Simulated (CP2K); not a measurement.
# C3H6OS (SMILES SC1COC1) at DFTB3-DIAG-D3(BJ)

Aim: the energy difference between two shapes of C3H6OS at DFTB3-DIAG-D3(BJ), from 2 runs. 

The calculation is run with CP2K 2026.2.

2 further runs of the same task are left out: 2 set aside as unsound or not needed.

## (1) Starting point

The species is C3H6OS (11 atoms), meant as a singlet with charge 0. SMILES: `SC1COC1`. The shape is that of a GFN2-xTB optimisation. This is one conformer, not always the lowest.

Bond lengths: S1–C2 1.820 Å, C2–C3 1.529 Å, C3–O4 1.428 Å, C2–C5 1.531 Å, O4–C5 1.428 Å, S1–H6 1.330 Å, C2–H7 1.089 Å, C3–H8 1.094 Å, C3–H9 1.092 Å, C5–H10 1.093 Å, C5–H11 1.094 Å. Some angles: S1–C2–C3 115.1°, S1–C2–C5 117.5°, C3–C2–C5 84.6°, C2–C3–O4 91.2°, C3–O4–C5 92.4°, C2–C5–O4 91.1°, S1–C2–H7 108.5°, C3–C2–H7 114.7°, C5–C2–H7 115.0°, C2–S1–H6 95.8°.

## (2) The energy at DFTB3-DIAG-D3(BJ)

File molecule.pdb:

```
HETATM    1 S    MOL A   1      -1.788   1.031  -0.088  1.00  0.00           S
HETATM    2 C    MOL A   1      -0.107   0.446   0.292  1.00  0.00           C
HETATM    3 C    MOL A   1      -0.024  -0.984   0.828  1.00  0.00           C
HETATM    4 O    MOL A   1       0.886  -1.351  -0.209  1.00  0.00           O
HETATM    5 C    MOL A   1       0.733  -0.094  -0.869  1.00  0.00           C
HETATM    6 H    MOL A   1      -1.411   2.204  -0.590  1.00  0.00           H
HETATM    7 H    MOL A   1       0.388   1.193   0.910  1.00  0.00           H
HETATM    8 H    MOL A   1      -0.962  -1.543   0.760  1.00  0.00           H
HETATM    9 H    MOL A   1       0.408  -1.106   1.823  1.00  0.00           H
HETATM   10 H    MOL A   1       1.691   0.401  -1.045  1.00  0.00           H
HETATM   11 H    MOL A   1       0.186  -0.197  -1.811  1.00  0.00           H
END
```

File run.inp:

```
&FORCE_EVAL
    METHOD QS
    &DFT
        &QS
            METHOD DFTB
            EPS_DEFAULT 1.0E-10
            &DFTB
                SELF_CONSISTENT T
                DIAGONAL_DFTB3 T
                HB_SR_GAMMA T
                DISPERSION T
                &PARAMETER
                    PARAM_FILE_PATH DFTB/scc
                    PARAM_FILE_NAME scc_parameter
                    UFF_FORCE_FIELD uff_table
                    DISPERSION_TYPE D3(BJ)
                    DISPERSION_PARAMETER_FILE dftd3.dat
                    D3BJ_SCALING 1.0 0.5719 0.5883 3.6017
                &END
            &END
        &END
        &POISSON
            PERIODIC NONE
            POISSON_SOLVER ANALYTIC
        &END
        &SCF
            SCF_GUESS ATOMIC
            EPS_SCF 1.0E-07
            MAX_SCF 150
            ADDED_MOS 4
            &DIAGONALIZATION
                ALGORITHM STANDARD
            &END
            &MIXING
                METHOD DIRECT_P_MIXING
                ALPHA 0.4
            &END
            &SMEAR ON
                METHOD FERMI_DIRAC
                ELECTRONIC_TEMPERATURE [K] 300
            &END
        &END
        &PRINT
            &MOMENTS
                PERIODIC F
                REFERENCE COM
                MAX_MOMENT 1
            &END
            &MO ON
                ENERGIES T
                OCCUPATION_NUMBERS T
                NDIGITS 6
                &EACH
                    QS_SCF 0
                &END
                ADD_LAST NUMERIC
            &END
            &HIRSHFELD OFF
            &END
        &END
    &END
    &SUBSYS
        &CELL
            ABC 19.5 19.7 19.6
            PERIODIC NONE
        &END
        &TOPOLOGY
            COORD_FILE_NAME molecule.pdb
            COORD_FILE_FORMAT PDB
            CONN_FILE_FORMAT OFF
            &CENTER_COORDINATES
            &END
        &END
        &KIND S
            DFTB3_PARAM -0.11
        &END
        &KIND C
            DFTB3_PARAM -0.1492
        &END
        &KIND O
            DFTB3_PARAM -0.1575
        &END
        &KIND H
            DFTB3_PARAM -0.1857
        &END
    &END
&END

&GLOBAL
    PROJECT run
    RUN_TYPE ENERGY
    PRINT_LEVEL MEDIUM
&END
```

The run is started by

```
$ OMP_NUM_THREADS=1 cp2k.psmp run.inp > run.out
```

Standard output:

```text
CP2K| version string:                                       CP2K version 2026.2
[...]
 GLOBAL| Method name                                                        CP2K
[...]
 GLOBAL| Run type                                                         ENERGY
[...]
 *** WARNING in qs_kind_types.F:2297 :: Information provided in the input ***
 *** file regarding BASIS for KIND <S> will be ignored!                   ***
 *** WARNING in qs_kind_types.F:2297 :: Information provided in the input ***
 *** file regarding BASIS for KIND <C> will be ignored!                   ***
 *** WARNING in qs_kind_types.F:2297 :: Information provided in the input ***
 *** file regarding BASIS for KIND <O> will be ignored!                   ***
 *** WARNING in qs_kind_types.F:2297 :: Information provided in the input ***
 *** file regarding BASIS for KIND <H> will be ignored!                   ***
[...]
                             - Atoms:                                         11
[...]
                             - Spherical basis functions:                     31
[...]
 Number of electrons:                                                         30
[...]
     1 P_Mix/Diag. 0.40E+00    0.0     1.15921848       -10.8011689676 -1.08E+01
[...]
    12 DIIS/Diag.  0.33E-07    0.0     0.00000004       -13.1096711440 -5.15E-14
  *** SCF run converged in    12 steps ***
[...]
  Fermi energy:                                                -0.08902199620892
[...]
 TB_DIPOLE| Moment [Debye]          0.44237144       1.56856491       0.20692806
 TB_DIPOLE| Derivative [a.u.]       0.00000000       0.00000000       0.00000000
[...]
 ENERGY| Total FORCE_EVAL ( QS ) energy [hartree]            -13.109671143983347
[...]
```

It took 0.65 s on 1 thread of Arm Neoverse N1, shared host; peak memory 0.15 GiB.

## (3) The distorted shape at the same level

File molecule.pdb:

```
HETATM    1 S    MOL A   1      -1.766   0.985  -0.040  1.00  0.00           S
HETATM    2 C    MOL A   1      -0.128   0.413   0.208  1.00  0.00           C
HETATM    3 C    MOL A   1       0.000  -0.927   0.879  1.00  0.00           C
HETATM    4 O    MOL A   1       0.893  -1.305  -0.266  1.00  0.00           O
HETATM    5 C    MOL A   1       0.797  -0.041  -0.838  1.00  0.00           C
HETATM    6 H    MOL A   1      -1.483   2.306  -0.606  1.00  0.00           H
HETATM    7 H    MOL A   1       0.382   1.271   0.949  1.00  0.00           H
HETATM    8 H    MOL A   1      -0.935  -1.567   0.738  1.00  0.00           H
HETATM    9 H    MOL A   1       0.449  -0.970   1.820  1.00  0.00           H
HETATM   10 H    MOL A   1       1.811   0.275  -1.016  1.00  0.00           H
HETATM   11 H    MOL A   1       0.173  -0.225  -1.767  1.00  0.00           H
END
```

File job.inp:

```
&GLOBAL
    PROJECT_NAME job
    RUN_TYPE ENERGY
    PRINT_LEVEL MEDIUM
&END

&FORCE_EVAL
    METHOD QUICKSTEP
    &DFT
        CHARGE 0
        MULTIPLICITY 1
        &QS
            METHOD DFTB
            EPS_DEFAULT 1.0E-10
            &DFTB
                SELF_CONSISTENT T
                DIAGONAL_DFTB3 T
                HB_SR_GAMMA T
                DISPERSION T
                &PARAMETER
                    PARAM_FILE_PATH DFTB/scc
                    PARAM_FILE_NAME scc_parameter
                    UFF_FORCE_FIELD uff_table
                    DISPERSION_TYPE D3(BJ)
                    DISPERSION_PARAMETER_FILE dftd3.dat
                    D3BJ_SCALING 1.0 0.5719 0.5883 3.6017
                &END
            &END
        &END
        &POISSON
            PERIODIC NONE
            POISSON_SOLVER ANALYTIC
        &END
        &SCF
            SCF_GUESS ATOMIC
            EPS_SCF 1.0E-07
            MAX_SCF 150
            ADDED_MOS 4
            &DIAGONALIZATION
                ALGORITHM STANDARD
            &END
            &MIXING
                METHOD DIRECT_P_MIXING
                ALPHA 0.4
            &END
            &SMEAR ON
                METHOD FERMI_DIRAC
                ELECTRONIC_TEMPERATURE [K] 300
            &END
        &END
        &PRINT
            &MOMENTS
                PERIODIC F
                REFERENCE COM
                MAX_MOMENT 1
            &END
            &MO ON
                ENERGIES T
                OCCUPATION_NUMBERS T
                NDIGITS 6
                &EACH
                    QS_SCF 0
                &END
                ADD_LAST NUMERIC
            &END
            &HIRSHFELD OFF
            &END
        &END
    &END
    &SUBSYS
        &CELL
            ABC [angstrom] 19.6 19.9 19.6
            PERIODIC NONE
        &END
        &TOPOLOGY
            COORD_FILE_NAME molecule.pdb
            COORD_FILE_FORMAT PDB
            CONN_FILE_FORMAT OFF
            &CENTER_COORDINATES
            &END
        &END
        &KIND S
            DFTB3_PARAM -0.11
        &END
        &KIND C
            DFTB3_PARAM -0.1492
        &END
        &KIND O
            DFTB3_PARAM -0.1575
        &END
        &KIND H
            DFTB3_PARAM -0.1857
        &END
    &END
&END
```

The run is started by

```
$ OMP_NUM_THREADS=1 cp2k.psmp -i job.inp -o job.out
```

Standard output:

```text
CP2K| version string:                                       CP2K version 2026.2
[...]
 GLOBAL| Method name                                                        CP2K
[...]
 GLOBAL| Run type                                                         ENERGY
[...]
 *** WARNING in qs_kind_types.F:2297 :: Information provided in the input ***
 *** file regarding BASIS for KIND <S> will be ignored!                   ***
 *** WARNING in qs_kind_types.F:2297 :: Information provided in the input ***
 *** file regarding BASIS for KIND <C> will be ignored!                   ***
 *** WARNING in qs_kind_types.F:2297 :: Information provided in the input ***
 *** file regarding BASIS for KIND <O> will be ignored!                   ***
 *** WARNING in qs_kind_types.F:2297 :: Information provided in the input ***
 *** file regarding BASIS for KIND <H> will be ignored!                   ***
[...]
                             - Atoms:                                         11
[...]
                             - Spherical basis functions:                     31
[...]
 Number of electrons:                                                         30
[...]
     1 P_Mix/Diag. 0.40E+00    0.0     1.17600553       -10.8104142874 -1.08E+01
[...]
    12 DIIS/Diag.  0.39E-07    0.0     0.00000004       -13.0729445493 -2.49E-13
  *** SCF run converged in    12 steps ***
[...]
  Fermi energy:                                                -0.08855380410456
[...]
 TB_DIPOLE| Moment [Debye]          0.33989353       1.47692493       0.35236292
 TB_DIPOLE| Derivative [a.u.]       0.00000000       0.00000000       0.00000000
[...]
 ENERGY| Total FORCE_EVAL ( QS ) energy [hartree]            -13.072944549256915
[...]
```

Run time: 0.63 s. Hardware: 1 thread of Arm Neoverse N1, shared host; peak memory 0.15 GiB.

## (4) Summary of results

At DFTB3-DIAG-D3(BJ):

| quantity | value |
| --- | --- |
| first shape: total energy | -13.10967 Eh |
| first shape: dipole moment (from atomic charges alone) | 1.64 D |
| first shape: HOMO energy | -5.91 eV |
| first shape: LUMO energy | -1.53 eV |
| first shape: HOMO–LUMO gap | 4.39 eV |
| first shape: dispersion energy | -24.54 kJ/mol |
| distorted shape: total energy | -13.07294 Eh |
| distorted shape: dipole moment (from atomic charges alone) | 1.56 D |
| distorted shape: HOMO energy | -5.73 eV |
| distorted shape: LUMO energy | -1.51 eV |
| distorted shape: HOMO–LUMO gap | 4.22 eV |
| distorted shape: dispersion energy | -24.55 kJ/mol |
| energy change with the atoms displaced | 0.999 eV |

What this shows: With the atoms displaced the energy rises by 1.00 eV (23.0 kcal/mol). The first shape isn't relaxed at this level, so the change isn't measured from a minimum. The dipole (first shape) comes from point charges on the atoms alone, without atomic dipoles, so it is partial. The dipole (distorted shape) comes from point charges on the atoms alone, without atomic dipoles, so it is partial.
